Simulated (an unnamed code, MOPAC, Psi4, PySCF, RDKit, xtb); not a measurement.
Noncovalent pair: CH4O (SMILES CO) (first 6 atoms) with CH4O (SMILES CO); geometry from B3LYP-D3(BJ)/def2-TZVP, rigid monomers moved along the line of their centres of mass till O2···H12 is 2.16 Å.
(charge 0, multiplicity 1):
```csv
atom,x (Å),y (Å),z (Å)
C,0.6797,0.1544,-0.0606
O,-0.5137,0.2117,0.7240
H,1.0178,-0.8747,-0.2069
H,1.4433,0.6947,0.4946
H,0.5400,0.6363,-1.0319
H,-1.2129,-0.2705,0.2708
C,0.5201,0.1357,4.4373
O,0.4189,-0.9002,3.4794
H,1.1187,0.9812,4.0756
H,1.0140,-0.2773,5.3172
H,-0.4618,0.5164,4.7435
H,-0.0063,-0.5421,2.6837
```

```json
[
 {"level": "MMFF94", "interaction energy (kcal/mol)": "-4.52", "cost": "-"},
 {"level": "UFF", "interaction energy (kcal/mol)": "3.58", "cost": "-"},
 {"level": "GFN-FF", "interaction energy (kcal/mol)": "-5.23", "cost": "-"},
 {"level": "AM1", "interaction energy (kcal/mol)": "-2.69", "cost": "-"},
 {"level": "PM3", "interaction energy (kcal/mol)": "-1.33", "cost": "-"},
 {"level": "PM6", "interaction energy (kcal/mol)": "-3.33", "cost": "-"},
 {"level": "PM7", "interaction energy (kcal/mol)": "-4.62", "cost": "-"},
 {"level": "GFN1-xTB", "interaction energy (kcal/mol)": "-4.34", "cost": "-"},
 {"level": "GFN2-xTB", "interaction energy (kcal/mol)": "-4.30", "cost": "-"},
 {"level": "HF/STO-3G (no counterpoise)", "interaction energy (kcal/mol)": "-3.76", "cost": "-"},
 {"level": "HF/3-21G (no counterpoise)", "interaction energy (kcal/mol)": "-8.88", "cost": "-"},
 {"level": "HF/6-31G*", "interaction energy (kcal/mol)": "-4.44", "cost": "-"},
 {"level": "HF/6-31G* (no counterpoise)", "interaction energy (kcal/mol)": "-5.47", "cost": "-"},
 {"level": "HF/aug-cc-pVDZ", "interaction energy (kcal/mol)": "-3.77", "cost": "-"},
 {"level": "PBE/def2-TZVPPD", "interaction energy (kcal/mol)": "-4.65", "cost": "×1"},
 {"level": "PBE-D3(BJ)/def2-TZVPPD", "interaction energy (kcal/mol)": "-5.41", "cost": "×1"},
 {"level": "BP86/6-31G* (no counterpoise)", "interaction energy (kcal/mol)": "-5.98", "cost": "-"},
 {"level": "r2SCAN/def2-TZVPPD", "interaction energy (kcal/mol)": "-4.96", "cost": "×1"},
 {"level": "r2SCAN-D3(BJ)/def2-TZVPPD", "interaction energy (kcal/mol)": "-5.31", "cost": "×1"},
 {"level": "r2SCAN-D4/def2-TZVPPD", "interaction energy (kcal/mol)": "-5.28", "cost": "×1"},
 {"level": "B3LYP/3-21G (no counterpoise)", "interaction energy (kcal/mol)": "-10.47", "cost": "-"},
 {"level": "B3LYP/6-31G*", "interaction energy (kcal/mol)": "-4.89", "cost": "-"},
 {"level": "B3LYP/6-31G* (no counterpoise)", "interaction energy (kcal/mol)": "-6.53", "cost": "-"},
 {"level": "B3LYP/6-311+G** (no counterpoise)", "interaction energy (kcal/mol)": "-5.18", "cost": "-"},
 {"level": "B3LYP/def2-TZVPPD", "interaction energy (kcal/mol)": "-4.20", "cost": "×1"},
 {"level": "B3LYP-D3(BJ)/def2-TZVPPD", "interaction energy (kcal/mol)": "-5.32", "cost": "×1"},
 {"level": "B3LYP-D4/def2-TZVPPD", "interaction energy (kcal/mol)": "-5.31", "cost": "×1"},
 {"level": "PBE0/def2-TZVPPD", "interaction energy (kcal/mol)": "-4.61", "cost": "×1"},
 {"level": "PBE0-D3(BJ)/def2-TZVPPD", "interaction energy (kcal/mol)": "-5.32", "cost": "×1"},
 {"level": "PBE0-D4/def2-TZVPPD", "interaction energy (kcal/mol)": "-5.33", "cost": "×1"},
 {"level": "M06-2X/6-31G* (no counterpoise)", "interaction energy (kcal/mol)": "-6.89", "cost": "-"},
 {"level": "wB97X-V/def2-TZVPPD", "interaction energy (kcal/mol)": "-5.19", "cost": "×3"},
 {"level": "wB97M-V/def2-TZVPPD", "interaction energy (kcal/mol)": "-5.15", "cost": "×3"},
 {"level": "MP2/6-31G*", "interaction energy (kcal/mol)": "-5.10", "cost": "-"},
 {"level": "MP2/6-31G* (no counterpoise)", "interaction energy (kcal/mol)": "-7.08", "cost": "-"},
 {"level": "MP2/aug-cc-pVDZ", "interaction energy (kcal/mol)": "-4.89", "cost": "-"},
 {"level": "SCS-MP2/aug-cc-pVDZ", "interaction energy (kcal/mol)": "-4.47", "cost": "-"},
 {"level": "CCSD/aug-cc-pVDZ", "interaction energy (kcal/mol)": "-4.66", "cost": "-"},
 {"level": "CCSD(T)/aug-cc-pVDZ", "interaction energy (kcal/mol)": "-4.87", "cost": "×10"},
 {"level": "SAPT0/jun-cc-pV(D+d)Z", "interaction energy (kcal/mol)": "-5.33", "cost": "-"}
]
```

The rows run from -10.47 (B3LYP/3-21G (no counterpoise)) to 3.58 kcal/mol (UFF). In aug-cc-pVDZ the value moves HF -3.77, MP2 -4.89, CCSD -4.66, CCSD(T) -4.87, a shift of -1.10 from HF to CCSD(T). The dispersion term adds -0.76 in PBE-D3(BJ), -0.34 in r2SCAN-D3(BJ), -0.32 in r2SCAN-D4. The 6 functionals in def2-TZVPPD without D3 or D4 span 0.99, from wB97X-V to B3LYP.

Monomers are frozen at their geometry in the pair; levels with a basis set take the counterpoise correction. Rows marked so take none. RDKit's UFF carries no charges.

Frozen-core correlation. Rows in 3-21G, 6-311+G**, 6-31G*, STO-3G carry no dispersion term and start afresh at each structure (6-31G* with six Cartesian d functions). MP2/6-31G* freezes PySCF's default core. The state that AM1, PM3, PM6, PM7 reach isn't checked; PM7 holds dispersion and hydrogen-bond terms.

The values were computed with the unnamed code; MOPAC for AM1, PM3, PM6, PM7 (differences of heats of formation); Psi4 for SAPT; PySCF for 3-21G rows, 6-311+G** rows, 6-31G* rows, STO-3G rows, the dispersion terms; RDKit for the force fields; xtb for the GFN methods.

Costs are rough ratios of core time to PBE/def2-TZVPPD (about 11 s over the structures, on one shared machine); a dash marks a level with no comparable run of its own.
